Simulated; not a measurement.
Geometry (Å), basis cc-pV(Q+d)Z:
```xyz
4

Si     0.00000     0.00000     0.00000
H      0.01223     1.46745    -0.00877
H      1.26467    -0.74422     0.02000
H     -1.27689    -0.72323    -0.01123
```

Output of a run of the program:

```
Functional definition: PBE
integrals: 0.15 GiB planned
905 factors; integrals over basis functions are off by at most 1.2e-3 eV
mean field: 0.54 GiB planned
mean field evaluation 1: about -7911.7116 eV, gradient 1.6e1 eV
mean field evaluation 2: about -7911.7092 eV, gradient 1.6e1 eV
mean field evaluation 4: about -7912.6081 eV, gradient 9.2e-1 eV
mean field evaluation 8: about -7912.6097 eV, gradient 1.3e-3 eV
mean field -7912.60967801 eV, -290.7830423073 hartree, gradient 8.5e-7 eV, S^2 0.000000; 0 other end points of the search recorded, 0 dependent functions left out
5 core orbitals not correlated
reference -7900.92324503 eV, -290.3535738166 hartree; 3, 3 occupied and 146, 146 virtual orbitals, 905 factors
Total energy: -7907.76947119 eV, -290.6051679878 hartree
```

Question: Write an input that produces this run.

Answer: Several could match; the one computed here: 
```yaml
crystal:
  periodic: [false, false, false]
  atoms:
    - {symbol: Si, position_ang: [0.00000000, 0.00000000, 0.00000000]}
    - {symbol: H, position_ang: [0.01222522, 1.46745298, -0.00876651]}
    - {symbol: H, position_ang: [1.26466648, -0.74421996, 0.01999757]}
    - {symbol: H, position_ang: [-1.27689170, -0.72323302, -0.01123105]}
basis:
  gaussian:
    orbitals: cc-pV_Q+d_Z.json
hamiltonian:
  xc: pbe
total_charge: 1
magnetization: {spin_polarized: false}
correlation: {method: rpa, electrons: outside_noble_gas}
``` A basis named .json is the Basis Set Exchange file of that set.

Keys are those of the program.
